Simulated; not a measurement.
**Counterpoise correction, worked out**

The pair of CO (SMILES [C-]#[O+], atoms 1–2) and CH$_{3}$Cl (SMILES CCl, atoms 3–7), both closed shells, in one local arrangement (a lower one may exist), relaxed at PBE0-D4/def2-TZVP:

```xyz
7
angstrom
C -0.3634 -0.1009 -2.4049
O 0.2981 0.1079 -3.2881
C -0.1163 -0.0415 1.1995
Cl 1.4296 0.4378 0.4727
H -0.8188 -0.2541 0.3972
H -0.4772 0.7785 1.8157
H 0.0481 -0.9276 1.8079
```

Computed with an electronic-structure code (basis: def2-TZVPPD); correlated methods freeze the cores.

CCSD(T) total energies in eV:

| system | geometry | basis functions | energy |
| --- | --- | --- | --- |
| pair | pair | all | -16673.13119 |
| CO | as in the pair | all (partner as ghosts) | -3079.25365 |
| CH$_{3}$Cl | as in the pair | all (partner as ghosts) | -13593.83284 |
| CO | as in the pair | its own | -3079.24740 |
| CH$_{3}$Cl | as in the pair | its own | -13593.82597 |
| CO | free (PBE0-D4 minimum) | its own | -3079.24785 |
| CH$_{3}$Cl | free (PBE0-D4 minimum) | its own | -13593.82586 |

Work out the interaction energy with and without the counterpoise correction, the superposition error, and the binding energy from the relaxed fragments.

Without correction: -16673.13119 − (-3079.24740) − (-13593.82597) = -0.05782 eV.
With correction (each fragment in the whole basis): -16673.13119 − (-3079.25365) − (-13593.83284) = -0.04470 eV = -1.03 kcal/mol.
The superposition error is the difference, 0.01312 eV, 23 % of the uncorrected value: each fragment borrows its partner's functions.
Deformation from the free shapes: 0.00045 eV for CO and -0.00011 eV for CH$_{3}$Cl (a small negative value is possible, since the free shapes are minima of another method).
Binding energy from relaxed fragments: -0.04470 + 0.00045 + (-0.00011) = -0.04436 eV = -1.02 kcal/mol (electronic, without zero-point energy; negative means bound). For comparison, the corrected interaction energy by CCSD(T) at an estimated basis limit (MP2 extrapolated from triple and quadruple zeta, plus CCSD(T) − MP2 in triple zeta) is -0.055 eV; triple zeta with the correction binds less.

T1 diagnostic: at most 0.020.

For scale, one of the runs: CCSD(T)/def2-TZVPPD, 216 basis functions, launched by `dft run in.yaml --threads 4 --pin off --events-out ev --progress --plain --max-ram 9574MiB`. Time: 25 s of wall clock on 4 CPU threads of an Intel Xeon Platinum 8488C; the host was shared. Peak host memory: 3.2 GiB.
